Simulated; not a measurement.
Several starts with the same atoms were relaxed. C3H4, drawn as C#CC. Multiplicity 1 throughout.

Start A:

```xyz
7

C      1.7229     0.0000     0.0000
C      0.3885     0.0000     0.0000
C     -0.9458     0.0000     0.0000
H      2.7812     0.0000     0.0000
H     -0.9458     1.1095     0.0000
H     -0.9458    -1.1095     0.0000
H     -2.0552     0.0000     0.0000
```
Charge 0, spin multiplicity 1.

Level of theory: PBE/def2-TZVP, restricted as run.

|  | start | first stationary point | final structure | point group | ΔE (kcal/mol) |
|---|---|---|---|---|---|
| A | flat 2D drawing taken as the geometry | saddle of order 4 (C2v; mode on H; against the end: C–C 1.22/1.39 against 1.21/1.45 Å; sorted bond angles differing by up to 69°) | same bonds | C3v | 0.0 |
| B | force-field geometry of the drawing | minimum | same bonds | C3v | 0.0 |
| C | flat 2D drawing with 0.05 A of noise | minimum | same bonds | C3v | 0.0 |

A symmetric start tends to keep its symmetry and may stop on a saddle point; such points were followed down their imaginary modes. ΔE is the electronic energy of the final structure above the lowest one found. Bonds are judged by distance (1.2 times the sum of covalent radii, 1.32 for bridging hydrogen, 1.5 where pieces are held stiffly; atoms across a flat four-ring of two O, N, S or halogen bridges, and doubly bridged s-block atoms, are not joined). An optimiser finds the nearest stationary point, so a lower structure may exist.
